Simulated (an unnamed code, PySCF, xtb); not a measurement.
Pair of molecules: H2O (SMILES O) (first 3 atoms) with ClF (SMILES FCl); geometry from B3LYP-D3(BJ)/def2-TZVP, rigid monomers moved along the line of their centres of mass till O1···Cl5 is 4.41 Å.
(charge 0, multiplicity 1):
```xyz
5

O     -0.3291     0.4642     0.0271
H     -0.7149    -0.3333    -0.3545
H      0.5468     0.5502    -0.3677
F      0.7039    -0.9250     5.8529
Cl     0.4005    -0.5151     4.2626
```

Interaction energies are E(AB) − E(A) − E(B) at the monomers' geometry in the complex; basis-set methods are counterpoise corrected. Rows marked so take none.

Cores are frozen in the correlated methods. Rows in 6-31G* carry no dispersion term and start afresh at each structure (6-31G* with six Cartesian d functions). MP2/6-31G* freezes PySCF's default core.

Programs: unnamed code; PySCF for 6-31G* rows, the dispersion terms; xtb for the GFN methods. Each number belongs to the level named beside it.

| level | interaction energy (meV) |
|---|---|
| GFN1-xTB | -20.2 |
| PBE/def2-TZVPPD | -34.2 |
| BP86/6-31G* (no counterpoise) | -32.8 |
| B3LYP/6-31G* (no counterpoise) | -35.4 |
| PBE0-D3(BJ)/def2-TZVPPD | (withheld) |
| M06-2X/6-31G* (no counterpoise) | (withheld) |
| MP2/6-31G* | -37.1 |
| MP2/aug-cc-pV(Q+d)Z | -37.0 |
| CCSD(T)/aug-cc-pV(T+d)Z | -36.0 |

Question: Some entries are withheld; supply them.

Answer: 
- PBE0-D3(BJ)/def2-TZVPPD, interaction energy (meV): -38.3
- M06-2X/6-31G* (no counterpoise), interaction energy (meV): -39.9
